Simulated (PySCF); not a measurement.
Someone meant to run CAMB3LYP/def2-SVPD run with PySCF on CH$_{4}$, triplet, at the geometry of the source list (a higher spin typed on purpose: for a closed-shell molecule this is an excited state).

Input for PySCF:
```python
from pyscf import gto, scf, dft

mol = gto.M(
    atom='''
C     0.00020000   -0.00010000    0.00020000
H    -0.72360000   -0.29990000   -0.74650000
H     0.09800000    1.07780000   -0.00650000
H    -0.33260000   -0.32640000    0.97690000
H     0.95800000   -0.45130000   -0.22410000
''',
    basis='def2-svpd',
    spin=2,
    verbose=3,
)

mf = dft.UKS(mol)
mf.xc = 'camb3lyp'
mf.omega = 0
mf.kernel()
```

Output, abridged:

```
converged SCF energy = -42.3081751267701  <S^2> = 2.0137747  2S+1 = 3.0091691
```

### Question
Why isn't this the intended calculation, and what should change?

### Answer
mf.omega = 0 was set on a range-separated functional. The run ends without an error, but with the wrong result: -42.30818 Eh against -40.06625 Eh for the correct input (-2.24 Eh). <S^2> gives no warning: 2.014 against 2.004, both ordinary for a triplet. Mend: drop the line.
```diff
 mf.xc = 'camb3lyp'
-mf.omega = 0
 mf.kernel()
```
